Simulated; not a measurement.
The input, for the program:

```yaml
crystal:
  periodic: [false, false, false]
  atoms:
    - {symbol: Ga, position_ang: [0.000000, 0.000000, 1.246988]}
    - {symbol: As, position_ang: [0.000000, 0.000000, -1.178426]}
    - {symbol: H, position_ang: [0.000000, 1.376346, 1.995376]}
    - {symbol: H, position_ang: [0.000000, -1.376346, 1.995376]}
    - {symbol: H, position_ang: [0.000000, 1.673600, -1.327783]}
    - {symbol: H, position_ang: [0.000000, -1.673600, -1.327783]}
basis:
  gaussian: {orbitals: STO-3G}
magnetization: {spin_polarized: false, initial_magnetization: 4}
correlation: {method: fic_mrcisd_q, electrons: outside_noble_gas, active_space: {window: {electrons: 10, orbitals: 2}}}
scf: {lower_state_search: off}
```

```sh
$ dft run in.yaml --threads 1 --pin off --events-out ev --progress --plain --max-ram 2393MiB
```

(1) What does the program do with this input?

Results:

(1) Stopped by an error. The input was made wrong on purpose (impossible active window), so the run isn't a sound calculation of what was asked.
```
these checks for a lower state are left out or cut short: stability, starts, cluster_reference, orbital_swaps, neighbouring_geometries, increment
404 factors; integrals over basis functions are off by at most 4.8e-5 eV
mean field evaluation 1: about -111890.6145 eV, gradient 4.8e1 eV
mean field evaluation 2: about -111890.6474 eV, gradient 4.8e1 eV
mean field evaluation 4: about -111901.2363 eV, gradient 2.2e1 eV
mean field evaluation 8: about -111899.4753 eV, gradient 1.3e1 eV
mean field evaluation 16: about -111904.3960 eV, gradient 2.3e-2 eV
mean field -111904.46108634 eV, -4112.4130933548 hartree, gradient 3.8e-7 eV, S^2 6.000000; 0 other end points of the search recorded, 0 dependent functions left out
reference -111904.46108634 eV, -4112.4130933548 hartree; 36, 32 occupied and 4, 8 virtual orbitals, 404 factors
Error: 10 electrons in 2 orbitals form no window around the highest filled level of the reference
```

Time and hardware: the run behind this (6 atoms in its input) lasted 1.7 s of wall time on one thread of Intel Xeon Platinum 8259CL. The host was shared with other jobs. The program was a development build.
